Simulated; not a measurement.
The same path of BH$_{2}$N (4 atoms, charge 0, multiplicity 1) was run twice with different band settings. Lost on the way: B1–H3. Made: N2–H3.

Level of theory: RKS PBE-D4/def2-SVP.

Relaxed end points:

```xyz
4
Properties=species:S:1:pos:R:3
B -0.402 -0.417 0.011
N 0.462 0.486 -0.009
H -1.227 -1.272 0.034
H 1.167 1.203 -0.037
```

```xyz
4
Properties=species:S:1:pos:R:3
B -1.000 0.540 0.662
N 0.052 -0.028 -0.035
H 0.020 -0.985 -0.405
H 0.928 0.474 -0.222
```

Common settings: spring 5.0 eV/Å²; optimiser quadratic models (default); start path through a guess of the saddle point; force threshold 0.05 eV/Å; iteration limit 60; end points relaxed.

| run | movable images | climbing image |
| --- | --- | --- |
| 1 | 5 | yes |
| 2 | 6 | no |

Q: What does each run give, and how far can it be trusted?

A: Run 1: converged after 10 iterations, highest image 2.918 eV above the first end. A vibrational analysis at the climbing image gives one clearly imaginary mode, 1357i cm⁻¹: a first-order saddle point.
Run 2: converged after 9 iterations, highest image 2.749 eV above the first end. No image climbed, so the highest image needn't sit at the top of the path.
The orbitals stay closed-shell, which can raise the energy where a bond breaks towards radicals; this wasn't checked here.

Wall time of the runs: PBE-D4/def2-SVP relaxation (2 runs, 4 atoms), 8.8 to 28 s each; PBE-D4/def2-SVP vibrational analysis, 41 s; PBE-D4/def2-SVP path search (2 runs, 4 atoms), 2.1 to 2.3 min each. They ran on one thread of Intel Xeon at 2.5 GHz (Skylake/Cascade Lake). The times give a sense of scale, and aren't a controlled comparison. The hosts were shared, so the times are rough. The program was a development build.
